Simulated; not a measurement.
**Relative stability**

Two relaxed structures of C2H3S2 (charge +1), closed shell (PBE0-D4/def2-TZVP; forces vanish, vibrations not checked).

A:

S1  (0.050, -2.006, 1.275)
C2  (-0.231, -0.858, 0.175)
C3  (0.393, 0.425, 0.318)
S4  (0.236, 1.718, -0.682)
H5  (-0.884, -1.018, -0.684)
H6  (1.046, 0.583, 1.176)
H7  (-0.610, 1.157, -1.579)
(Å)

B:

```
7
angstrom
S 0.8060 -1.9120 1.2619
C -0.3262 -0.9855 0.3621
C -0.1493 0.1910 -0.1684
S -0.0668 1.7079 -0.5969
H -1.3145 -1.4152 0.1770
H -0.0220 -2.9552 1.4422
H 0.4160 1.5671 -1.8661
```

Basis: def2-TZVPP; cores frozen in the correlated methods. B3LYP uses VWN-RPA correlation.

(1) Which structure is lower at CCSD(T), and by how much? (To be estimated.)

The T1 diagnostic stays at or below 0.020. The restricted Hartree–Fock reference is unstable towards an unrestricted one at one or more of these structures.

## Answers

(1) Computed: A, by 0.372 eV (electronic energy, against the other). By their contacts, A is C₂H₃S₂ ([S][CH][CH][SH]), total charge +1 and B is C₂H₃S₂ ([SH][C][CH][SH]), total charge +1.

All methods give the same order:

| method | E(B) − E(A) (eV) |
| --- | --- |
| PBE-D4 | 0.171 |
| r2SCAN-D4 | 0.137 |
| PBE0-D4 | 0.177 |
| B3LYP-D4 | 0.219 |
| wB97M-V | 0.198 |
| HF | 0.207 |
| MP2 | 0.396 |
| CCSD | 0.323 |
| CCSD(T) | 0.372 |

Labels in which every atom is bracketed show which atoms are joined, not bond orders.

For scale, one of the runs: CCSD(T)/def2-TZVPP, 188 basis functions, launched by `dft run in.yaml --threads 2 --pin off --events-out ev --progress --plain --max-ram 4352MiB`. The run took 48 s on 2 CPU threads of an Arm Neoverse V2 (shared host), with 1.9 GiB of host memory at its peak.
